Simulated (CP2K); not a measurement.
# C3H2ClF (SMILES FC1C=C1Cl) at GFN1-xTB

Aim: the energy difference between two shapes of C3H2ClF at GFN1-xTB, from 2 runs. 

Program for the calculation: CP2K 2026.2.

3 further runs of the same task are left out: 3 set aside as unsound or not needed.

### 1 The system as given

C3H2ClF: 7 atoms, total charge 0, spin state singlet. SMILES: `FC1C=C1Cl`. The shape is that of a GFN2-xTB optimisation.

Bond lengths: F1–C2 1.379 Å, C2–C3 1.493 Å, C2–C4 1.480 Å, C3–C4 1.310 Å, C4–Cl5 1.670 Å, C2–H6 1.084 Å, C3–H7 1.062 Å. Some angles: F1–C2–C3 118.4°, F1–C2–C4 118.4°, C3–C2–C4 52.3°, C2–C3–C4 63.4°, C2–C4–C3 64.3°, C2–C4–Cl5 145.1°, C3–C4–Cl5 150.5°, F1–C2–H6 108.5°, C3–C2–H6 124.8°, C4–C2–H6 124.9°.

### 2 Energy and gradient at GFN1-xTB

The input, job.inp:

```
&GLOBAL
 PROJECT job
 RUN_TYPE ENERGY_FORCE
 PRINT_LEVEL MEDIUM
&END

&FORCE_EVAL
 METHOD QS
 &DFT
  CHARGE 0
  MULTIPLICITY 1
  # Quickstep
  &QS
   METHOD XTB
   EPS_DEFAULT 1.0E-10
   &XTB
    GFN_TYPE 1
    CHECK_ATOMIC_CHARGES F
   &END
  &END
  # no periodic images
  &POISSON
   PERIODIC NONE
   POISSON_SOLVER ANALYTIC
  &END
  &SCF
   SCF_GUESS ATOMIC
   EPS_SCF 1.0E-06
   MAX_SCF 40
   &OT ON
    MINIMIZER DIIS
    PRECONDITIONER FULL_ALL
   &END
   &OUTER_SCF
    EPS_SCF 1.0E-06
    MAX_SCF 8
   &END
  &END
  # extra output
  &PRINT
   &MOMENTS
    PERIODIC F
    REFERENCE COM
    MAX_MOMENT 1
   &END
   &MO_CUBES
    NLUMO 1
    NHOMO -1
    WRITE_CUBE F
   &END
   &HIRSHFELD OFF
   &END
  &END
 &END
 # atoms, cell and kinds
 &SUBSYS
  # vacuum box
  &CELL
   ABC [angstrom] 12.9 12.6 13.6
   PERIODIC NONE
  &END
  &COORD
   F     -0.648140     0.410530     1.687260
   C     -0.416230    -0.322130     0.542810
   C      0.913750    -0.195790    -0.123490
   C     -0.094400     0.405710    -0.705380
   Cl    -0.708470     1.351890    -1.936950
   H     -0.997130    -1.235510     0.596460
   H      1.950620    -0.414700    -0.060710
  &END
  &TOPOLOGY
   &CENTER_COORDINATES
   &END
  &END
 &END
 &PRINT
  &FORCES ON
  &END
 &END
&END
```

Started as:

```
OMP_NUM_THREADS=1 cp2k.psmp -i job.inp -o job.out
```

What it wrote:

```text
CP2K| version string:                                       CP2K version 2026.2
[...]
 GLOBAL| Method name                                                        CP2K
[...]
 GLOBAL| Run type                                                   ENERGY_FORCE
[...]
                             - Atoms:                                          7
[...]
                             - Spherical basis functions:                     29
[...]
 Number of electrons:                                                         28
[...]
     1 OT DIIS     0.15E+00    0.0     0.04960941       -16.6680566634 -1.67E+01
[...]
     9 OT DIIS     0.15E+00    0.0     0.00000054       -16.7174474686 -7.79E-10
  *** SCF run converged in     9 steps ***
[...]
 TB_DIPOLE| Moment [Debye]          0.69531900      -1.17850468      -1.73945081
 TB_DIPOLE| Derivative [a.u.]       0.00000000       0.00000000       0.00000000
[...]
 ENERGY| Total FORCE_EVAL ( QS ) energy [hartree]            -16.717447468641129
 FORCES| Atomic forces [hartree/bohr]
 FORCES|   Atom     x               y               z               |f|
 FORCES|      1  1.60741921E-03 -2.58881574E-04 -3.37866109E-03   3.75048890E-03
 FORCES|      2  5.46725047E-03  3.94819687E-03 -5.61761115E-03   8.77705197E-03
 FORCES|      3 -7.76318475E-03 -9.40277194E-06  4.65913338E-03   9.05398529E-03
 FORCES|      4 -3.75759768E-03 -2.11127801E-03  5.93486102E-03   7.33482177E-03
 FORCES|      5 -1.47953931E-04  1.17684723E-03 -1.44133162E-03   1.86662707E-03
 FORCES|      6 -6.40893446E-04 -1.62467165E-03  2.22744740E-05   1.74665352E-03
 FORCES|      7  5.23496012E-03 -1.12081010E-03 -1.78665011E-04   5.35657950E-03
 FORCES| Sum    -7.54604712E-17  3.39138440E-16 -5.24780957E-16
 FORCES| Total atomic force                                       6.29368109E-16
[...]
```

Run time: 0.32 s. Hardware: 1 thread of Arm Neoverse V2, shared host.

### 3 The distorted shape at the same level

The input, run.inp:

```
&GLOBAL
  PROJECT_NAME run
  RUN_TYPE ENERGY_FORCE
  PRINT_LEVEL MEDIUM
&END GLOBAL

&FORCE_EVAL
  METHOD QS
  &DFT
    &QS
      METHOD XTB
      EPS_DEFAULT 1.0E-10
      &XTB
        GFN_TYPE 1
        CHECK_ATOMIC_CHARGES F
      &END XTB
    &END QS
    &POISSON
      PERIODIC NONE
      POISSON_SOLVER ANALYTIC
    &END POISSON
    &SCF
      SCF_GUESS ATOMIC
      EPS_SCF 1.0E-06
      MAX_SCF 40
      &OT
        MINIMIZER DIIS
        PRECONDITIONER FULL_ALL
      &END OT
      &OUTER_SCF
        EPS_SCF 1.0E-06
        MAX_SCF 8
      &END OUTER_SCF
    &END SCF
    &PRINT
      &MOMENTS
        PERIODIC F
        REFERENCE COM
        MAX_MOMENT 1
      &END MOMENTS
      &MO_CUBES
        NLUMO 1
        NHOMO -1
        WRITE_CUBE F
      &END MO_CUBES
      &HIRSHFELD OFF
      &END HIRSHFELD
    &END PRINT
  &END DFT
  &SUBSYS
    &CELL
      ABC 12.9 12.6 13.6
      PERIODIC NONE
    &END CELL
    &COORD
      F     -0.648140     0.410530     1.687260
      C     -0.609330    -0.758840     1.291734
      C      0.913750    -0.195790    -0.123490
      C     -0.094400     0.405710    -0.705380
      Cl    -0.708470     1.351890    -1.936950
      H     -0.997130    -1.235510     0.596460
      H      1.950620    -0.414700    -0.060710
    &END COORD
    &TOPOLOGY
      &CENTER_COORDINATES
      &END CENTER_COORDINATES
    &END TOPOLOGY
  &END SUBSYS
  &PRINT
    &FORCES ON
    &END FORCES
  &END PRINT
&END FORCE_EVAL
```

Started as:

```
OMP_NUM_THREADS=1 cp2k.psmp -i run.inp > run.out 2>&1
```

What it wrote:

```text
CP2K| version string:                                       CP2K version 2026.2
[...]
 GLOBAL| Method name                                                        CP2K
[...]
 GLOBAL| Run type                                                   ENERGY_FORCE
[...]
                             - Atoms:                                          7
[...]
                             - Spherical basis functions:                     29
[...]
 Number of electrons:                                                         28
[...]
     1 OT DIIS     0.15E+00    0.0     0.04574957       -16.4799386980 -1.65E+01
[...]
    12 OT DIIS     0.15E+00    0.0     0.00000043       -16.5085745249 -2.17E-11
  *** SCF run converged in    12 steps ***
[...]
 TB_DIPOLE| Moment [Debye]          0.18253824      -0.72797077      -0.99206696
 TB_DIPOLE| Derivative [a.u.]       0.00000000       0.00000000       0.00000000
[...]
 ENERGY| Total FORCE_EVAL ( QS ) energy [hartree]            -16.508574524923542
 FORCES| Atomic forces [hartree/bohr]
 FORCES|   Atom     x               y               z               |f|
 FORCES|      1 -4.50127611E-02  8.97655427E-02  4.93729292E-02   1.11900346E-01
 FORCES|      2  1.67866634E-01  1.87008520E-03  5.35065633E-02   1.76197777E-01
 FORCES|      3 -9.16398784E-02  3.28889923E-02 -2.75020028E-02   1.01172690E-01
 FORCES|      4  8.68019000E-02 -4.55224595E-02  2.26520603E-02   1.00598111E-01
 FORCES|      5 -3.07316153E-03 -1.13055818E-02  1.71606299E-02   2.07785399E-02
 FORCES|      6 -1.13617271E-01 -6.54998093E-02 -1.21437043E-01   1.78734621E-01
 FORCES|      7 -1.32546255E-03 -2.19676951E-03  6.24686281E-03   6.75321718E-03
 FORCES| Sum    -3.79470760E-17 -3.72965547E-17  9.19403442E-17
 FORCES| Total atomic force                                       1.06226364E-16
[...]
```

Wall time 0.34 s (1 thread of Arm Neoverse V2, shared host).

### 4 Results

Level: GFN1-xTB.

| quantity | value |
| --- | --- |
| first shape: total energy | -16.71745 Eh |
| first shape: dipole moment (from atomic charges alone) | 2.21 D |
| first shape: HOMO energy | -12.08 eV |
| first shape: dispersion energy | -5.45 kJ/mol |
| first shape: largest force on an atom | 0.466 eV/Å |
| distorted shape: total energy | -16.50857 Eh |
| distorted shape: dipole moment (from atomic charges alone) | 1.24 D |
| distorted shape: HOMO energy | -9.89 eV |
| distorted shape: dispersion energy | -5.99 kJ/mol |
| distorted shape: largest force on an atom | 9.191 eV/Å |
| energy change with the atoms displaced | 5.684 eV |

**Reading.** With the atoms displaced the energy rises by 5.68 eV (548 kJ/mol). The first shape isn't relaxed at this level, so the change isn't measured from a minimum. The largest force (first shape) is 0.47 eV/Å: the shape isn't a stationary point for this species at this level. The dipole (first shape) comes from point charges on the atoms alone, without atomic dipoles, so it is partial. The dipole (distorted shape) comes from point charges on the atoms alone, without atomic dipoles, so it is partial.
